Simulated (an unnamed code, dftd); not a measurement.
Reaction: CH4N (SMILES C[NH], doublet) → CH4N- (SMILES C[NH-]) (an electron is taken up)
Each species at its own B3LYP-D3(BJ)/def2-TZVP minimum (unnamed code).

Property: adiabatic electron affinity (0 K, harmonic B3LYP-D3(BJ) zero-point energies), positive where energy is released, in eV. Radicals and triplets start from unrestricted determinants; spin-orbit coupling is neglected. Correlated methods leave the cores frozen. Rows without X2C or -DK are non-relativistic. CBS(X,Y): correlation extrapolated as X^-3, Hartree-Fock from the larger set. A bracket is a step between two methods taken in the basis named. Functionals run without relativity, which enters their misses. Double hybrids freeze cores in their MP2 part. '+ core + X2C': CCSD(T) terms for core correlation (cc-pwCVTZ) and scalar relativity (cc-pVTZ-DK). def2-TZVPD holds few diffuse functions, which lowers the functionals' binding of the extra electron.

```
level                                                                                        program  adiabatic electron affinity (eV)  difference against the last row
------------------------------------------------------------------------------------  --------------  --------------------------------  -------------------------------
PBE-D4/def2-TZVPD                                                                    unnamed + dftd4                              0.46                            -0.01
B3LYP-D4/def2-TZVPD                                                                  unnamed + dftd4                              0.41                            -0.06
r2SCANh/def2-TZVPD                                                                           unnamed                              0.13                            -0.34
CAM-B3LYP-D4/def2-TZVPD                                                              unnamed + dftd4                              0.33                            -0.14
CAM-B3LYP/def2-TZVPD                                                                         unnamed                              0.31                            -0.16
B2PLYP-D4/def2-TZVPD                                                                 unnamed + dftd4                              0.33                            -0.14
B2GP-PLYP-D3(BJ)/def2-TZVPD                                                          unnamed + dftd3                              0.29                            -0.18
B2GP-PLYP-D4/def2-TZVPD                                                              unnamed + dftd4                              0.30                            -0.17
MP2/aug-cc-pVDZ                                                                              unnamed                              0.51                             0.04
CCSD/CBS(aug-cc-pVTZ,aug-cc-pVQZ)                                                            unnamed                              0.30                            -0.17
CCSD(T)/aug-cc-pVDZ                                                                          unnamed                              0.31                            -0.16
CCSDT(Q)/aug-cc-pVDZ                                                                         unnamed                              0.31                            -0.16
CCSD(T)/CBS(aug-cc-pVTZ,aug-cc-pVQZ) + [CCSDT(Q) - CCSD(T)]/aug-cc-pVDZ + core + X2C         unnamed                              0.47                             0.00
```
